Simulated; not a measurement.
Input file:

```yaml
crystal:
  periodic: [false, false, false]
  atoms:
    - {symbol: Br, position_ang: [0.000000, 0.000000, 0.000000]}
    - {symbol: Li, position_ang: [0.000000, 0.000000, 2.512400]}
basis:
  gaussian: {orbitals: def2-SVP}
total_charge: 1
magnetization: {spin_polarized: true, initial_magnetization: 1}
correlation: {method: ccsdt, electrons: outside_noble_gas}
frozen_core: true
```

```sh
$ dft run in.yaml --threads 1 --pin off --events-out ev --progress --plain --max-ram 2393MiB
```

Task: What does the program do with this input?

Result: Refused. The input was made wrong on purpose (unknown input key), so the run isn't a sound calculation of what was asked.
```
Error: YAML parse error: error: line 11 column 1: unknown field `frozen_core`, expected one of crystal, accuracy, basis, kpoints, hamiltonian, magnetization, projection, total_charge, correlation, batch, efield, external_charges, scf, relax, neb, saddle, md, ramp, phonons, dielectric, real_time, elastic, magnetic_configurations, gw, evaluate, workflow, output, checkpoint, execution
  --> <input>:11:1
   |
 9 | magnetization: {spin_polarized: true, initial_magnetization: 1}
10 | correlation: {method: ccsdt, electrons: outside_noble_gas}
11 | frozen_core: true
   | ^ unknown field `frozen_core`, expected one of crystal, accuracy, basis, kpoints, hamiltonian, magnetization, projection, total_charge, correlation, batch, efield, external_charges, scf, relax, neb, saddle, md, ramp, phonons, dielectric, real_time, elastic, magnetic_configurations, gw, evaluate, workflow, output, checkpoint, execution
```

Timing: the CCSDT/def2-SVP run behind this (2 atoms in its input) lasted 0.03 s of wall time on one thread of AMD EPYC 7B13. The host was shared, and the program was a development build.
